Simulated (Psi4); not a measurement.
**SiH2SF (SMILES F[SiH2][S]) at ROMP2/DZVP (DKH2, density fitting, density fitting for correlation)**

What is the vertical doublet–quartet gap of SiH2SF at ROMP2/DZVP (DKH2, density fitting, density fitting for correlation)? 

The calculation is run with Psi4 1.11.

2 further runs of the same task are left out: 2 set aside as unsound or not needed.

### Step 1. The structure to begin with

SiH2SF has 5 atoms, charge 0, and is taken as a doublet. SMILES: `F[SiH2][S]`. The coordinates come from a PBE0-D4/def2-TZVP relaxation.

Bond lengths: F1–Si2 1.596 Å, Si2–S3 2.099 Å, Si2–H4 1.482 Å, Si2–H5 1.482 Å. Angles: F1–Si2–S3 114.0°, F1–Si2–H4 107.4°, F1–Si2–H5 107.4°, S3–Si2–H4 107.4°, S3–Si2–H5 107.4°, H4–Si2–H5 113.3°.

### Step 2. A single-point energy at ROMP2/DZVP (DKH2, density fitting, density fitting for correlation)

Contents of job.json:

```json
{
 "schema_name": "qcschema_input",
 "schema_version": 1,
 "molecule": {
  "schema_name": "qcschema_molecule",
  "schema_version": 2,
  "symbols": ["F", "Si", "S", "H", "H"],
  "geometry": [-0.61283818, -0.04403062, 2.9959718, 0.16251645, -0.15306782, 0.08409281, -2.16940559, 2.00556634, -2.28845834, -0.04440856, -2.82155008, -0.73888291, 2.75843322, 0.87418731, -0.13095802],
  "molecular_charge": 0,
  "molecular_multiplicity": 2,
  "fix_symmetry": "c1",
  "fix_com": true,
  "fix_orientation": true
 },
 "driver": "energy",
 "model": {
  "method": "mp2",
  "basis": "DZVP"
 },
 "keywords": {
  "reference": "rohf",
  "freeze_core": true,
  "mp2_type": "df",
  "relativistic": "dkh",
  "dkh_order": 2
 }
}
```

On the command line:

```bash
psi4 --qcschema job.json -n 1 --memory 1600MB
```

stdout (excerpt; [...] marks lines left out):

```text
[...]
  Running in c1 symmetry.
[...]
  Nuclear repulsion =  142.643701631235558
[...]
  Multiplicity = 2
[...]
  Nalpha       = 21
  Nbeta        = 20
[...]
    Number of basis functions: 54
[...]
   @DF-ROHF iter   1:  -788.48544483571084   -6.83342e-01   4.57396e-03 DIIS
[...]
   @DF-ROHF iter  11:  -788.57184199105143   -9.54969e-12   6.00132e-09 DIIS
[...]
    Orbital Energies [Eh]
    ---------------------
    Doubly Occupied:
       1A    -92.298081     2A    -69.059257     3A    -26.298241
       4A     -9.039111     5A     -6.687286     6A     -6.686526
       7A     -6.683873     8A     -6.240139     9A     -4.332785
      10A     -4.331347    11A     -4.330334    12A     -1.606399
      13A     -0.957757    14A     -0.775328    15A     -0.685796
      16A     -0.682328    17A     -0.636933    18A     -0.516844
      19A     -0.475857    20A     -0.406370
    Singly Occupied:
      21A     -0.235304
[...]
  @DF-ROHF Final Energy:  -788.57184199105143
   => Energetics <=
    Nuclear Repulsion Energy =            142.6437016312355581
    One-Electron Energy =               -1376.5033484756099824
    Two-Electron Energy =                 445.2878048533229389
    Total Energy =                       -788.5718419910513148
[...]
 Multipole Moments:
 ------------------------------------------------------------------------------------
     Multipole            Electronic (a.u.)      Nuclear  (a.u.)        Total (a.u.)
 ------------------------------------------------------------------------------------
 L = 1.  Multiply by 2.5417464519 to convert [e a0] to [Debye]
 Dipole X            :         35.6870179          -35.2367781            0.4502398
 Dipole Y            :        -27.8877403           27.6024736           -0.2852667
 Dipole Z            :          9.0031918           -9.3441288           -0.3409370
 Magnitude           :                                                    0.6327171
[...]
```

The result, in JSON:

```text
{
 "driver": "energy",
 "model": {
  "method": "mp2",
  "basis": "DZVP"
 },
 "success": true,
 "return_result": -788.9207114445271,
 "properties": {
  "calcinfo_nbasis": 54,
  "calcinfo_nmo": 54,
  "calcinfo_nalpha": 21,
  "calcinfo_nbeta": 20,
  "calcinfo_natom": 5,
  "nuclear_repulsion_energy": 142.64370163123556,
  "return_energy": -788.9207114445271,
  "scf_one_electron_energy": -1376.50334847561,
  "scf_two_electron_energy": 445.28780485332294,
  "scf_dipole_moment": [0.4502397766770301, -0.285266696835798, -0.3409369822743642],
  "scf_total_energy": -788.5718419910514,
  "scf_iterations": 11,
  "mp2_same_spin_correlation_energy": -0.08823572212297345,
  "mp2_opposite_spin_correlation_energy": -0.2582271790010213,
  "mp2_singles_energy": -0.0024065523516721326,
  "mp2_doubles_energy": -0.3464629011239948,
  "mp2_correlation_energy": -0.34886945347566695,
  "mp2_total_energy": -788.9207114445271
 }
}
```

It took 1.2 s on 1 thread of INTEL XEON PLATINUM 8581C at 2.30GHz (Emerald Rapids), shared host; peak memory 0.17 GiB.

### Step 3. The quartet at the same level

Contents of job.in:

```
memory 1.6 GB

molecule m {
  0 4
  F
  Si 1 R2
  S 2 R3 1 A3
  H 2 R4 1 A4 3 D4
  H 2 R5 4 A5 1 D5

  R2 = 1.595634
  R3 = 2.098544
  A3 = 114.00783
  R4 = 1.481782
  A4 = 107.41437
  D4 = -118.89787
  R5 = 1.481723
  A5 = 113.30063
  D5 = 118.46431
  symmetry c1
  no_reorient
  no_com
}

set basis DZVP
set reference rohf
set freeze_core true
set mp2_type df
set relativistic dkh
set dkh_order 2

energy("mp2")
```

On the command line:

```bash
psi4 -n 1 job.in job.out
```

job.out (excerpt; [...] marks lines left out):

```text
[...]
  Running in c1 symmetry.
[...]
  Nuclear repulsion =  142.643692363830155
[...]
  Multiplicity = 4
[...]
  Nalpha       = 22
  Nbeta        = 19
[...]
    Number of basis functions: 54
[...]
   @DF-ROHF iter   1:  -788.21435041171083   -4.12248e-01   5.29372e-03 DIIS
[...]
   @DF-ROHF iter  22:  -788.32578976176990   -5.22959e-12   3.38626e-09 DIIS
[...]
    Orbital Energies [Eh]
    ---------------------
    Doubly Occupied:
       1A    -92.397358     2A    -68.988272     3A    -26.251637
       4A     -9.138582     5A     -6.783373     6A     -6.783339
       7A     -6.782906     8A     -6.182208     9A     -4.274660
      10A     -4.271742    11A     -4.269111    12A     -1.563126
      13A     -1.015508    14A     -0.748429    15A     -0.643769
      16A     -0.643144    17A     -0.627233    18A     -0.514409
      19A     -0.493429
    Singly Occupied:
      20A     -0.309283    21A     -0.301033    22A      0.033692
[...]
  @DF-ROHF Final Energy:  -788.32578976176990
   => Energetics <=
    Nuclear Repulsion Energy =            142.6436923638301550
    One-Electron Energy =               -1375.9357592416499756
    Two-Electron Energy =                 444.9662771160499233
    Total Energy =                       -788.3257897617697836
[...]
 Multipole Moments:
 ------------------------------------------------------------------------------------
     Multipole            Electronic (a.u.)      Nuclear  (a.u.)        Total (a.u.)
 ------------------------------------------------------------------------------------
 L = 1.  Multiply by 2.5417464519 to convert [e a0] to [Debye]
 Dipole X            :          0.0001042           -0.0001116           -0.0000074
 Dipole Y            :         -2.7946128            1.9555866           -0.8390261
 Dipole Z            :         -1.1857044            2.3849411            1.1992367
 Magnitude           :                                                    1.4636029
[...]
```

Run time: 1.2 s. Hardware: 1 thread of INTEL XEON PLATINUM 8581C at 2.30GHz (Emerald Rapids), shared host; peak memory 0.17 GiB.

### Step 4. Outcome

At ROMP2/DZVP (DKH2, density fitting, density fitting for correlation), 11 core orbitals frozen:

| quantity | value |
| --- | --- |
| doublet: total energy | -788.92071 Eh |
| doublet: correlation energy (11 core orbitals frozen) | -348.9 mEh |
| quartet: total energy | -788.67173 Eh |
| quartet: correlation energy (11 core orbitals frozen) | -345.9 mEh |
| vertical energy of the quartet above the doublet | 6.775 eV |

At this shape the quartet lies 6.78 eV (654 kJ/mol) above the doublet.
